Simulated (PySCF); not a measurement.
# Solver options tried on BH, part 3 of 3

PySCF 2.14.0; each run moves one setting of the base script, with the edits that it forces. Earlier steps stand in the parts before.

## Step 6: DIIS space 2

Run 4 changes DIIS space: default → 2.

input.py reads:

```python
from pyscf import gto, scf, mcscf

mol = gto.M(
    atom='B 0 0 0; H 0 0 1.305',
    basis='crenbl',
    ecp={'B': 'crenbl'},
    charge=0,
    spin=0,
    verbose=4,
)
mf = scf.RHF(mol)
mf.diis_space = 2
mf.kernel()
mc = mcscf.CASSCF(mf, 2, 2)
mc.kernel()
mc.analyze()
mf.dip_moment()
print('orbital energies (hartree):', mf.mo_energy[..., max(0, mol.nelec[1]-3):mol.nelec[0]+3].round(4))
```

Run with:

```bash
> OMP_NUM_THREADS=1 python input.py
```

What it wrote:

```text
[... 27 set-up lines left out, the same as in an earlier log ...]
diis_space = 2
[... 8 set-up lines left out, the same as in an earlier log ...]
init E= -1.75864907046448
  HOMO = -0.171772670861662  LUMO = 0.00936610830850275  gap/eV = 4.92904
cycle= 1 E= -3.10874591720053  delta_E= -1.35  |g|= 0.214  |ddm|= 1.11
  HOMO = -0.365106670170827  LUMO = 0.023904669093947  gap/eV = 10.58554
cycle= 2 E= -3.12230460034166  delta_E= -0.0136  |g|= 0.0307  |ddm|= 0.288
  HOMO = -0.344119640568263  LUMO = 0.0485496471996679  gap/eV = 10.68508
cycle= 3 E= -3.12306227642502  delta_E= -0.000758  |g|= 0.0115  |ddm|= 0.0623
  HOMO = -0.344054840427947  LUMO = 0.0488957029600797  gap/eV = 10.69273
cycle= 4 E= -3.12320694930604  delta_E= -0.000145  |g|= 0.00129  |ddm|= 0.0454
  HOMO = -0.344091372608771  LUMO = 0.0487570463900753  gap/eV = 10.68995
cycle= 5 E= -3.12320925855773  delta_E= -2.31e-06  |g|= 0.00035  |ddm|= 0.00842
  HOMO = -0.344142285906309  LUMO = 0.0486820339058431  gap/eV = 10.68929
cycle= 6 E= -3.12320943737481  delta_E= -1.79e-07  |g|= 5.06e-05  |ddm|= 0.00341
  HOMO = -0.344146774762074  LUMO = 0.0486750971980749  gap/eV = 10.68923
cycle= 7 E= -3.12320943932419  delta_E= -1.95e-09  |g|= 1.63e-05  |ddm|= 0.00032
  HOMO = -0.34414726757119  LUMO = 0.048673840392002  gap/eV = 10.68921
cycle= 8 E= -3.12320943952403  delta_E= -2e-10  |g|= 4.05e-06  |ddm|= 8.74e-05
  HOMO = -0.344147123298795  LUMO = 0.0486740282053988  gap/eV = 10.68921
Extra cycle  E= -3.12320943954339  delta_E= -1.94e-11  |g|= 1.81e-06  |ddm|= 1.88e-05
converged SCF energy = -3.12320943954339

******** <class 'pyscf.mcscf.mc1step.CASSCF'> ********
CAS (1e+1e, 2o), ncore = 1, nvir = 17
max_cycle_macro = 50
max_cycle_micro = 4
conv_tol = 1e-07
conv_tol_grad = None
orbital rotation max_stepsize = 0.02
orbital rotation threshold for CI restart = 0.01
augmented hessian ah_max_cycle = 30
augmented hessian ah_conv_tol = 1e-12
augmented hessian ah_linear dependence = 1e-14
augmented hessian ah_level shift = 1e-08
augmented hessian ah_start_tol = 2.5
augmented hessian ah_start_cycle = 3
augmented hessian ah_grad_trust_region = 3
kf_trust_region = 3
kf_interval = 4
ci_response_space = 4
ci_grad_trust_region = 3
with_dep4 0
natorb = False
canonicalization = True
sorting_mo_energy = False
ao2mo_level = 2
internal_rotation = False
******** <class 'pyscf.fci.direct_spin1.FCISolver'> ********
max. cycles = 50
conv_tol = 1e-08
davidson only = False
linear dependence = 1e-12
level shift = 0.001
max iter space = 12
nroots = 1
pspace_size = 400
spin = None
CASCI E = -3.12792439892016  S^2 = 0.0000000
Set conv_tol_grad to 0.000316228
macro iter   1 ( 21 JK    4 micro), CASSCF E = -3.13656164455302  dE = -8.63724563e-03  S^2 = 0.0000000
               |grad[o]|=0.0113  |grad[c]|=0.013  |ddm|=0.0608  |maxRot[o]|=0.248
macro iter   2 ( 21 JK    4 micro), CASSCF E = -3.13947669317858  dE = -2.91504863e-03  S^2 = 0.0000000
               |grad[o]|=0.011  |grad[c]|=0.0148  |ddm|=0.0167  |maxRot[o]|=0.155
macro iter   3 ( 21 JK    4 micro), CASSCF E = -3.14105874658931  dE = -1.58205341e-03  S^2 = 0.0000000
               |grad[o]|=0.00697  |grad[c]|=0.0153  |ddm|=0.0257  |maxRot[o]|=0.162
macro iter   4 ( 20 JK    4 micro), CASSCF E = -3.14132483101117  dE = -2.66084422e-04  S^2 = 0.0000000
               |grad[o]|=0.00357  |grad[c]|=0.00417  |ddm|=0.0121  |maxRot[o]|=  0.1
macro iter   5 (  8 JK    2 micro), CASSCF E = -3.14132667598761  dE = -1.84497644e-06  S^2 = 0.0000000
               |grad[o]|=0.00125  |grad[c]|=6.01e-06  |ddm|=0.000223  |maxRot[o]|=0.0621
macro iter   6 (  3 JK    1 micro), CASSCF E = -3.14132669004784  dE = -1.40602312e-08  S^2 = 0.0000000
               |grad[o]|=0.000102  |grad[c]|=1.39e-05  |ddm|=2.99e-05  |maxRot[o]|= 0.02
macro iter   7 (  1 JK    1 micro), CASSCF E = -3.14132669004784  dE =  0.00000000e+00  S^2 = 0.0000000
               |grad[o]|=7.69e-06  |grad[c]|=5.4e-08  |ddm|=    0  |maxRot[o]|=    0
1-step CASSCF converged in   7 macro ( 95 JK  20 micro) steps
CASSCF canonicalization
Density matrix diagonal elements [1.92592879 0.07407121]
CASSCF energy = -3.14132669004784
CASCI E = -3.14132669004784  E(CI) = -1.38940383993819  S^2 = 0.0000000
Natural occ [1.92592879 0.07407121]
Natural orbital (expansion on meta-Lowdin AOs) in CAS space
               #1        #2
0 B 2s          -0.89899   0.00000
0 B 3s          -0.03741  -0.00000
0 B 4s          -0.10722  -0.00000
0 B 5s          -0.09262  -0.00000
0 B 2px          0.00000   0.97500
0 B 2py         -0.00000  -0.19647
0 B 2pz         -0.39980   0.00000
0 B 3px         -0.00000   0.09175
0 B 3py          0.00000  -0.01850
0 B 3pz          0.03950   0.00000
0 B 4px         -0.00000   0.04001
0 B 4py          0.00000  -0.00807
0 B 4pz          0.01506   0.00000
0 B 5px          0.00000  -0.01801
0 B 5py         -0.00000   0.00363
0 B 5pz         -0.00998  -0.00000
1 H 1s           0.09029  -0.00000
1 H 2s          -0.01357  -0.00000
1 H 3s          -0.01522  -0.00000
1 H 4s           0.00605   0.00000
<mo_coeff-mcscf|mo_coeff-hf>  1      1        0.82169313
<mo_coeff-mcscf|mo_coeff-hf>  1      2       -0.56990135
<mo_coeff-mcscf|mo_coeff-hf>  2      1        0.56989294
<mo_coeff-mcscf|mo_coeff-hf>  2      2        0.82156884
<mo_coeff-mcscf|mo_coeff-hf>  3      3        0.90167281
<mo_coeff-mcscf|mo_coeff-hf>  4      4        0.99963614
<mo_coeff-mcscf|mo_coeff-hf>  5      5        0.99981843
<mo_coeff-mcscf|mo_coeff-hf>  6      6        0.99957306
<mo_coeff-mcscf|mo_coeff-hf>  7      3        0.43098447
<mo_coeff-mcscf|mo_coeff-hf>  7      8       -0.50048017
<mo_coeff-mcscf|mo_coeff-hf>  7      9        0.75075906
<mo_coeff-mcscf|mo_coeff-hf>  8      7        0.99952199
<mo_coeff-mcscf|mo_coeff-hf>  9      8        0.83204824
<mo_coeff-mcscf|mo_coeff-hf>  9      9        0.55467031
<mo_coeff-mcscf|mo_coeff-hf>  10     10       0.99996021
<mo_coeff-mcscf|mo_coeff-hf>  11     11       0.99996572
<mo_coeff-mcscf|mo_coeff-hf>  12     13       0.91838056
<mo_coeff-mcscf|mo_coeff-hf>  13     12       0.91869094
<mo_coeff-mcscf|mo_coeff-hf>  14     14       0.99999385
<mo_coeff-mcscf|mo_coeff-hf>  15     15       0.99999988
<mo_coeff-mcscf|mo_coeff-hf>  16     17       0.98505235
<mo_coeff-mcscf|mo_coeff-hf>  17     16       0.98502936
<mo_coeff-mcscf|mo_coeff-hf>  18     18       0.99999993
<mo_coeff-mcscf|mo_coeff-hf>  19     19       1.00000000
<mo_coeff-mcscf|mo_coeff-hf>  20     20       0.99999999
** Largest CI components **
  [alpha occ-orbitals] [beta occ-orbitals]            CI coefficient
  [0]                  [0]                             0.981307492506
  [1]                  [1]                            -0.192446369548
 ** Mulliken pop on meta-lowdin orthogonal AOs  **
 ** Mulliken pop  **
pop of  0 B 2s            1.65543
pop of  0 B 3s            0.01337
pop of  0 B 4s            0.02237
pop of  0 B 5s            0.01660
pop of  0 B 2px           0.07041
pop of  0 B 2py           0.00286
pop of  0 B 2pz           1.17338
pop of  0 B 3px           0.00062
pop of  0 B 3py           0.00003
pop of  0 B 3pz           0.00636
pop of  0 B 4px           0.00012
pop of  0 B 4py           0.00000
pop of  0 B 4pz           0.00044
pop of  0 B 5px           0.00002
pop of  0 B 5py           0.00000
pop of  0 B 5pz           0.00020
pop of  1 H 1s            1.03419
pop of  1 H 2s            0.00223
pop of  1 H 3s            0.00045
pop of  1 H 4s            0.00091
 ** Mulliken atomic charges  **
charge of    0B =      0.03778
charge of    1H =     -0.03778
Mulliken spin population analysis on meta-Lowdin AOs:
 ** Mulliken pop on meta-lowdin orthogonal AOs  **
 ** Mulliken pop  **
pop of  0 B 2s           -0.00000
pop of  0 B 3s           -0.00000
pop of  0 B 4s           -0.00000
pop of  0 B 5s           -0.00000
pop of  0 B 2px           0.00000
pop of  0 B 2py          -0.00000
pop of  0 B 2pz           0.00000
pop of  0 B 3px           0.00000
pop of  0 B 3py          -0.00000
pop of  0 B 3pz           0.00000
pop of  0 B 4px          -0.00000
pop of  0 B 4py           0.00000
pop of  0 B 4pz           0.00000
pop of  0 B 5px           0.00000
pop of  0 B 5py          -0.00000
pop of  0 B 5pz           0.00000
pop of  1 H 1s            0.00000
pop of  1 H 2s           -0.00000
pop of  1 H 3s           -0.00000
pop of  1 H 4s           -0.00000
 ** Mulliken atomic charges  **
charge of    0B =      3.00000
charge of    1H =      1.00000
spop of 0 B 2s         -0.00000
spop of 0 B 3s         -0.00000
spop of 0 B 4s         -0.00000
spop of 0 B 5s         -0.00000
spop of 0 B 2px         0.00000
spop of 0 B 2py        -0.00000
spop of 0 B 2pz         0.00000
spop of 0 B 3px         0.00000
spop of 0 B 3py        -0.00000
spop of 0 B 3pz         0.00000
spop of 0 B 4px        -0.00000
spop of 0 B 4py         0.00000
spop of 0 B 4pz         0.00000
spop of 0 B 5px         0.00000
spop of 0 B 5py        -0.00000
spop of 0 B 5pz         0.00000
spop of 1 H 1s          0.00000
spop of 1 H 2s         -0.00000
spop of 1 H 3s         -0.00000
spop of 1 H 4s         -0.00000
Mulliken atomic spins:
spin of  0B =      0.00000
spin of  1H =      0.00000
Dipole moment(X, Y, Z, Debye):  0.00000, -0.00000,  1.61727
orbital energies (hartree): [-0.6379 -0.3441  0.0487  0.0487  0.154 ]
```

It took 1.2 s on 1 thread of Arm Neoverse V1, shared host.

Result: E(SCF) = -3.123209 Eh (no change), 8 cycles, E(CAS) − E(SCF) = -0.01812 Eh, μ = 1.62 D (of the SCF density).

Natural occupations of the active orbitals: 1.93, 0.07. All lie within 0.1 of a whole number.

## Step 7: Convergence threshold 1e-07 hartree

Run 5 changes convergence threshold: default → 1e-07 hartree.

input.py reads:

```python
from pyscf import gto, scf, mcscf

mol = gto.M(
    atom='B 0 0 0; H 0 0 1.305',
    basis='crenbl',
    ecp={'B': 'crenbl'},
    charge=0,
    spin=0,
    verbose=4,
)
mf = scf.RHF(mol)
mf.conv_tol = 1e-07
mf.kernel()
mc = mcscf.CASSCF(mf, 2, 2)
mc.kernel()
mc.analyze()
mf.dip_moment()
print('orbital energies (hartree):', mf.mo_energy[..., max(0, mol.nelec[1]-3):mol.nelec[0]+3].round(4))
```

Run with:

```bash
> OMP_NUM_THREADS=1 python input.py
```

What it wrote:

```text
[... 29 set-up lines left out, the same as in an earlier log ...]
SCF conv_tol = 1e-07
[... 4 set-up lines left out, the same as in an earlier log ...]
Set gradient conv threshold to 0.000316228
[... 1 set-up line left out, the same as in an earlier log ...]
init E= -1.75864907046448
  HOMO = -0.171772670861662  LUMO = 0.00936610830850275  gap/eV = 4.92904
cycle= 1 E= -3.10874591720053  delta_E= -1.35  |g|= 0.214  |ddm|= 1.11
  HOMO = -0.365106670170827  LUMO = 0.023904669093947  gap/eV = 10.58554
cycle= 2 E= -3.12230460034166  delta_E= -0.0136  |g|= 0.0307  |ddm|= 0.288
  HOMO = -0.344119640568263  LUMO = 0.0485496471996679  gap/eV = 10.68508
cycle= 3 E= -3.12306227642502  delta_E= -0.000758  |g|= 0.0115  |ddm|= 0.0623
  HOMO = -0.344017029386477  LUMO = 0.0489364594900426  gap/eV = 10.69281
cycle= 4 E= -3.12320697452079  delta_E= -0.000145  |g|= 0.00128  |ddm|= 0.0455
  HOMO = -0.344115257373314  LUMO = 0.0486956981785598  gap/eV = 10.68893
cycle= 5 E= -3.1232094173219  delta_E= -2.44e-06  |g|= 0.000127  |ddm|= 0.0107
  HOMO = -0.344150524495224  LUMO = 0.0486747096548379  gap/eV = 10.68932
cycle= 6 E= -3.1232094392572  delta_E= -2.19e-08  |g|= 1.81e-05  |ddm|= 0.00132
  HOMO = -0.34414756302774  LUMO = 0.0486740587554185  gap/eV = 10.68922
Extra cycle  E= -3.12320943951273  delta_E= -2.56e-10  |g|= 5.73e-06  |ddm|= 9.91e-05
converged SCF energy = -3.12320943951273

******** <class 'pyscf.mcscf.mc1step.CASSCF'> ********
CAS (1e+1e, 2o), ncore = 1, nvir = 17
max_cycle_macro = 50
max_cycle_micro = 4
conv_tol = 1e-07
conv_tol_grad = None
orbital rotation max_stepsize = 0.02
orbital rotation threshold for CI restart = 0.01
augmented hessian ah_max_cycle = 30
augmented hessian ah_conv_tol = 1e-12
augmented hessian ah_linear dependence = 1e-14
augmented hessian ah_level shift = 1e-08
augmented hessian ah_start_tol = 2.5
augmented hessian ah_start_cycle = 3
augmented hessian ah_grad_trust_region = 3
kf_trust_region = 3
kf_interval = 4
ci_response_space = 4
ci_grad_trust_region = 3
with_dep4 0
natorb = False
canonicalization = True
sorting_mo_energy = False
ao2mo_level = 2
internal_rotation = False
******** <class 'pyscf.fci.direct_spin1.FCISolver'> ********
max. cycles = 50
conv_tol = 1e-08
davidson only = False
linear dependence = 1e-12
level shift = 0.001
max iter space = 12
nroots = 1
pspace_size = 400
spin = None
CASCI E = -3.12792437128824  S^2 = 0.0000000
Set conv_tol_grad to 0.000316228
macro iter   1 ( 21 JK    4 micro), CASSCF E = -3.13687404208337  dE = -8.94967080e-03  S^2 = 0.0000000
               |grad[o]|=0.0113  |grad[c]|=0.0129  |ddm|=0.0614  |maxRot[o]|=0.248
macro iter   2 ( 21 JK    4 micro), CASSCF E = -3.13963987312908  dE = -2.76583105e-03  S^2 = 0.0000000
               |grad[o]|=0.0108  |grad[c]|=0.0146  |ddm|=0.0175  |maxRot[o]|=0.154
macro iter   3 ( 21 JK    4 micro), CASSCF E = -3.14111690060176  dE = -1.47702747e-03  S^2 = 0.0000000
               |grad[o]|=0.00677  |grad[c]|=0.0154  |ddm|=0.0259  |maxRot[o]|=0.163
macro iter   4 ( 20 JK    4 micro), CASSCF E = -3.14132535825008  dE = -2.08457648e-04  S^2 = 0.0000000
               |grad[o]|=0.00361  |grad[c]|=0.00339  |ddm|=0.0106  |maxRot[o]|=0.0881
macro iter   5 (  5 JK    2 micro), CASSCF E = -3.14132668662525  dE = -1.32837517e-06  S^2 = 0.0000000
               |grad[o]|=0.00105  |grad[c]|=4.85e-06  |ddm|=0.000212  |maxRot[o]|=0.0111
macro iter   6 (  1 JK    1 micro), CASSCF E = -3.14132668662525  dE =  0.00000000e+00  S^2 = 0.0000000
               |grad[o]|=2.79e-05  |grad[c]|=1.96e-07  |ddm|=    0  |maxRot[o]|=    0
1-step CASSCF converged in   6 macro ( 89 JK  19 micro) steps
CASSCF canonicalization
Density matrix diagonal elements [1.92590853 0.07409147]
CASSCF energy = -3.14132668662525
CASCI E = -3.14132668662525  E(CI) = -1.38928139658930  S^2 = 0.0000000
Natural occ [1.92590853 0.07409147]
Natural orbital (expansion on meta-Lowdin AOs) in CAS space
               #1        #2
0 B 2s          -0.89893  -0.00000
0 B 3s          -0.03741  -0.00000
0 B 4s          -0.10721  -0.00000
0 B 5s          -0.09262  -0.00000
0 B 2px          0.00000   0.13252
0 B 2py          0.00000   0.98574
0 B 2pz         -0.39999   0.00000
0 B 3px         -0.00000   0.01253
0 B 3py         -0.00000   0.09270
0 B 3pz          0.03950   0.00000
0 B 4px         -0.00000   0.00546
0 B 4py         -0.00000   0.04043
0 B 4pz          0.01506   0.00000
0 B 5px          0.00000  -0.00246
0 B 5py          0.00000  -0.01820
0 B 5pz         -0.00998  -0.00000
1 H 1s           0.09010  -0.00000
1 H 2s          -0.01357  -0.00000
1 H 3s          -0.01522  -0.00000
1 H 4s           0.00605   0.00000
<mo_coeff-mcscf|mo_coeff-hf>  1      1        0.82184724
<mo_coeff-mcscf|mo_coeff-hf>  1      2       -0.56967903
<mo_coeff-mcscf|mo_coeff-hf>  2      1        0.56967071
<mo_coeff-mcscf|mo_coeff-hf>  2      2        0.82172297
<mo_coeff-mcscf|mo_coeff-hf>  3      3        0.90180878
<mo_coeff-mcscf|mo_coeff-hf>  4      4        0.99975874
<mo_coeff-mcscf|mo_coeff-hf>  5      5        0.99981826
<mo_coeff-mcscf|mo_coeff-hf>  6      6        0.99957326
<mo_coeff-mcscf|mo_coeff-hf>  7      3        0.43098425
<mo_coeff-mcscf|mo_coeff-hf>  7      8       -0.52109015
<mo_coeff-mcscf|mo_coeff-hf>  7      9        0.73663451
<mo_coeff-mcscf|mo_coeff-hf>  8      7        0.99952205
<mo_coeff-mcscf|mo_coeff-hf>  9      8        0.81637175
<mo_coeff-mcscf|mo_coeff-hf>  9      9        0.57749508
<mo_coeff-mcscf|mo_coeff-hf>  10     10       0.99996023
<mo_coeff-mcscf|mo_coeff-hf>  11     11       0.99996569
<mo_coeff-mcscf|mo_coeff-hf>  12     12       0.99493005
<mo_coeff-mcscf|mo_coeff-hf>  13     13       0.99526632
<mo_coeff-mcscf|mo_coeff-hf>  14     14       0.99999385
<mo_coeff-mcscf|mo_coeff-hf>  15     15       0.99999988
<mo_coeff-mcscf|mo_coeff-hf>  16     16       0.98675827
<mo_coeff-mcscf|mo_coeff-hf>  17     17       0.98673522
<mo_coeff-mcscf|mo_coeff-hf>  18     18       0.99999993
<mo_coeff-mcscf|mo_coeff-hf>  19     19       1.00000000
<mo_coeff-mcscf|mo_coeff-hf>  20     20       0.99999999
** Largest CI components **
  [alpha occ-orbitals] [beta occ-orbitals]            CI coefficient
  [0]                  [0]                             0.981302331881
  [1]                  [1]                            -0.192472682336
 ** Mulliken pop on meta-lowdin orthogonal AOs  **
 ** Mulliken pop  **
pop of  0 B 2s            1.65541
pop of  0 B 3s            0.01336
pop of  0 B 4s            0.02237
pop of  0 B 5s            0.01660
pop of  0 B 2px           0.00130
pop of  0 B 2py           0.07199
pop of  0 B 2pz           1.17338
pop of  0 B 3px           0.00001
pop of  0 B 3py           0.00064
pop of  0 B 3pz           0.00636
pop of  0 B 4px           0.00000
pop of  0 B 4py           0.00012
pop of  0 B 4pz           0.00044
pop of  0 B 5px           0.00000
pop of  0 B 5py           0.00002
pop of  0 B 5pz           0.00020
pop of  1 H 1s            1.03420
pop of  1 H 2s            0.00223
pop of  1 H 3s            0.00045
pop of  1 H 4s            0.00091
 ** Mulliken atomic charges  **
charge of    0B =      0.03779
charge of    1H =     -0.03779
Mulliken spin population analysis on meta-Lowdin AOs:
 ** Mulliken pop on meta-lowdin orthogonal AOs  **
 ** Mulliken pop  **
pop of  0 B 2s           -0.00000
pop of  0 B 3s           -0.00000
pop of  0 B 4s            0.00000
pop of  0 B 5s           -0.00000
pop of  0 B 2px           0.00000
pop of  0 B 2py           0.00000
pop of  0 B 2pz           0.00000
pop of  0 B 3px           0.00000
pop of  0 B 3py           0.00000
pop of  0 B 3pz           0.00000
pop of  0 B 4px          -0.00000
pop of  0 B 4py          -0.00000
pop of  0 B 4pz           0.00000
pop of  0 B 5px           0.00000
pop of  0 B 5py           0.00000
pop of  0 B 5pz          -0.00000
pop of  1 H 1s            0.00000
pop of  1 H 2s            0.00000
pop of  1 H 3s           -0.00000
pop of  1 H 4s            0.00000
 ** Mulliken atomic charges  **
charge of    0B =      3.00000
charge of    1H =      1.00000
spop of 0 B 2s         -0.00000
spop of 0 B 3s         -0.00000
spop of 0 B 4s          0.00000
spop of 0 B 5s         -0.00000
spop of 0 B 2px         0.00000
spop of 0 B 2py         0.00000
spop of 0 B 2pz         0.00000
spop of 0 B 3px         0.00000
spop of 0 B 3py         0.00000
spop of 0 B 3pz         0.00000
spop of 0 B 4px        -0.00000
spop of 0 B 4py        -0.00000
spop of 0 B 4pz         0.00000
spop of 0 B 5px         0.00000
spop of 0 B 5py         0.00000
spop of 0 B 5pz        -0.00000
spop of 1 H 1s          0.00000
spop of 1 H 2s          0.00000
spop of 1 H 3s         -0.00000
spop of 1 H 4s          0.00000
Mulliken atomic spins:
spin of  0B =      0.00000
spin of  1H =      0.00000
Dipole moment(X, Y, Z, Debye): -0.00000, -0.00000,  1.61723
orbital energies (hartree): [-0.6379 -0.3441  0.0487  0.0487  0.154 ]
```

It took 1.1 s on 1 thread of Arm Neoverse V1, shared host.

Outcome: E(SCF) = -3.123209 Eh (no change), 6 cycles, E(CAS) − E(SCF) = -0.01812 Eh, μ = 1.62 D (of the SCF density).

Natural occupations of the active orbitals: 1.93, 0.07. All lie within 0.1 of a whole number.

## Step 8: Side by side

The summary covers parts 1 to 3.

| run | E(SCF) (hartree) | from base (eV) | cycles | gap (eV) | SCF dipole (D) | after the SCF |
| --- | --- | --- | --- | --- | --- | --- |
| base | -3.123209 | 0 | 7 | 10.69 | 1.62 | CASSCF correlation -0.493 eV |
| level shift 1 hartree | -3.123209 | 0.0000 | 23 | 10.69 | 1.62 | CASSCF correlation -0.493 eV |
| DIIS space 4 | -3.123209 | 0.0000 | 7 | 10.69 | 1.62 | CASSCF correlation -0.493 eV |
| initial guess 1e | -3.123209 | 0.0000 | 7 | 10.69 | 1.62 | CASSCF correlation -0.493 eV |
| DIIS space 2 | -3.123209 | 0.0000 | 8 | 10.69 | 1.62 | CASSCF correlation -0.493 eV |
| convergence threshold 1e-07 hartree | -3.123209 | 0.0000 | 6 | 10.69 | 1.62 | CASSCF correlation -0.493 eV |

Wall time on 1 thread of Arm Neoverse V1, shared host, start-up included: base 1.2 s; level shift 1 hartree 1.4 s; DIIS space 4 1.2 s; initial guess 1e 1.2 s; DIIS space 2 1.2 s; convergence threshold 1e-07 hartree 1.1 s.

Distance from each run's final energy (log10 hartree) by cycle:

| run | cycle 1 | cycle 2 | cycle 3 | cycle 5 | cycle 8 | cycle 12 |
| --- | --- | --- | --- | --- | --- | --- |
| base | -1.8 | -3.0 | -3.8 | -7.7 | done | done |
| level shift 1 hartree | -1.5 | -1.9 | -2.2 | -2.9 | -4.0 | -5.5 |
| DIIS space 4 | -1.8 | -3.0 | -3.8 | -7.7 | done | done |
| initial guess 1e | -2.5 | -3.9 | -5.3 | -8.3 | done | done |
| DIIS space 2 | -1.8 | -3.0 | -3.8 | -6.7 | -10.7 | done |
| convergence threshold 1e-07 hartree | -1.8 | -3.0 | -3.8 | -7.7 | done | done |

**Reading.** No change of the SCF energy comes from level shift 1 hartree or DIIS space 4 or initial guess 1e or DIIS space 2 or convergence threshold 1e-07 hartree. The base needs 7 cycles and the run with level shift 1 hartree needs 23.
